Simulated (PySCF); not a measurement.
Screening by computed properties: pick the candidate that meets the target.

Each SMILES stands for a single optimised conformer of the isolated species, non-relativistic unless stated; the electronic structure was computed with PySCF and density fitting.

Dipoles, sizes and rotational constants follow the conformer. The torsions of the flexible species, by atom-mapped SMILES:
- `[CH2:1]=[C:2]([CH2:3][Cl:4])[O:5][C:6]([F:7])([F:8])[F:9]`: C1–C2–C3–Cl4 15°, C1–C2–O5–C6 130°, C2–O5–C6–F7 -165°
- `[CH3:1][N:2]([CH3:3])[c:4]1[cH:5][cH:6][n:7][n:8][c:9]1[F:10]`: C1–N2–C4–C5 180°
- `[CH3:1][C:2]1=[CH:3][P:4]1[CH2:5][Si:6]([CH3:7])([CH3:8])[CH3:9]`: C3–P4–C5–Si6 89°, P4–C5–Si6–C7 54°
- `[CH2:1]=[CH:2][O:3][C:4](=[O:5])[CH2:6][C:7]([F:8])([F:9])[F:10]`: C1–C2–O3–C4 180°, C2–O3–C4–O5 -2°, O3–C4–C6–C7 -80°, C4–C6–C7–F8 -58°

(1) Wanted: HOMO–LUMO gap between 6.3 eV and 7.3 eV (PBE0/pcSseg-1) and HOMO energy below -7.1 eV (PBE0/pcSseg-1), at GFN2-xTB geometries. Which candidate meets both?
A. `[Si](C)(CP1C=C1C)(C)C`
B. `Cc1ncc(F)s1`
C. `c1ccc2nsnc2c1`
D. `C=C(CCl)OC(F)(F)F`
E. `CN(C)C1=C(F)N=NC=C1`
F. `C=COC(=O)CC(F)(F)F`

(2) Wanted: smallest rotational constant below 0.7 GHz (GFN2-xTB) and dipole moment above 1.2 D (PBE0/pcSseg-1), at GFN2-xTB geometries. Which candidate meets both?
A. `CC1=CP1C[Si](C)(C)C`
B. `CN(C)c1ccnnc1F`
C. `C=C(CCl)OC(F)(F)F`
D. `Cc1ncc(F)s1`

Results:

(1) F. Computed values:
```
              species  HOMO–LUMO gap  HOMO energy
        c1ccc2nsnc2c1        4.70 eV     -7.15 eV
  CN(C)C1=C(F)N=NC=C1        5.57 eV     -6.50 eV
          Cc1ncc(F)s1        6.27 eV     -7.05 eV
[Si](C)(CP1C=C1C)(C)C        6.39 eV     -6.29 eV
   C=COC(=O)CC(F)(F)F        6.92 eV     -7.83 eV
    C=C(CCl)OC(F)(F)F        7.70 eV     -8.24 eV
```

(2) A. Computed values:
```csv
species,smallest rotational constant,dipole moment
CC1=CP1C[Si](C)(C)C,0.574 GHz,1.73 D
C=C(CCl)OC(F)(F)F,0.661 GHz,0.90 D
CN(C)c1ccnnc1F,0.804 GHz,6.92 D
Cc1ncc(F)s1,1.349 GHz,1.52 D
```

Timing: 6 timed runs behind this (PBE0/pcSseg-1 NMR shielding; inputs of 11 to 24 atoms) needed 22 s to 3.5 min of wall time each (median 34 s), on one thread of Arm Neoverse V1 or Intel Xeon at 2.7 GHz (where recorded). Some hosts were shared with other jobs.
